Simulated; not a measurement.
Calculated with an electronic-structure code (gas phase, PBE0-D4/def2-TZVP geometries, no zero-point term in ΔE). CCSD(T)/CBS adds triple-zeta CCSD(T) − MP2 to the extrapolated MP2 energy (def2 sets, frozen cores). DFT in def2-TZVPP. B3LYP here is the variant with VWN-RPA as its local correlation; programs differ in this. HSE06 is defined as in plane-wave codes. One conformer a species, not always the lowest.

`CC(C)C(C)C(C)C` → `CCC(C)CC(C)C`  (isomerisation)

Q: Is it downhill or uphill in electronic energy at CCSD(T)/CBS, and by how much? (An estimate is asked.)

A: The calculation gave: Downhill: ΔE = -10.0 kJ/mol.

Q: What do these levels give: B3LYP-D4, r2SCANh-D4, r2SCAN0-D4, B3LYP, r2SCAN0, HSE06, BHLYP, CAM-B3LYP, CCSD(T)/def2-SVP, HF/def2-TZVPP, CCSD(T)/def2-TZVPP, MP2/def2-QZVPP? (An estimate is asked.)

A: the program gave: B3LYP-D4 -11.5, r2SCANh-D4 -11.7, r2SCAN0-D4 -12.0, B3LYP -18.7, r2SCAN0 -13.4, HSE06 -16.0, BHLYP -17.9, CAM-B3LYP -16.4, CCSD(T)/def2-SVP -10.2, HF/def2-TZVPP -22.1, CCSD(T)/def2-TZVPP -9.1, MP2/def2-QZVPP -8.4 kJ/mol.

Largest T1 diagnostic among the species: 0.009.

Leaving LDA and LC-ωPBE aside and taking each functional with its dispersion term where it has one, the values, not all of them listed here, spread over 5.4 kJ/mol, from B2PLYP to revPBE-D4. LDA lies +7.3 kJ/mol from PBE without D4. The D4 term adds +7.1 kJ/mol with B3LYP and +4.0 kJ/mol with PBE0; it sums over pairs of atoms, weighted by their polarisabilities, and B3LYP, whose exchange is more repulsive, gets the larger term.

Wall times of runs on species here (26 atoms): revPBE-D4/def2-TZVPP single point (2 runs), 1.6 to 2 s each; r2SCAN0-D4/def2-TZVPP single point (2 runs), 2.2 to 2.3 s each; B3LYP-D4/def2-TZVPP single point (2 runs), 2 to 2.7 s each; CCSD(T)/def2-TZVPP single point (2 runs), 22 s each. They ran on one NVIDIA H100 GPU, with 6 threads (processor not recorded). Some GPUs were shared, and the program was a development build.
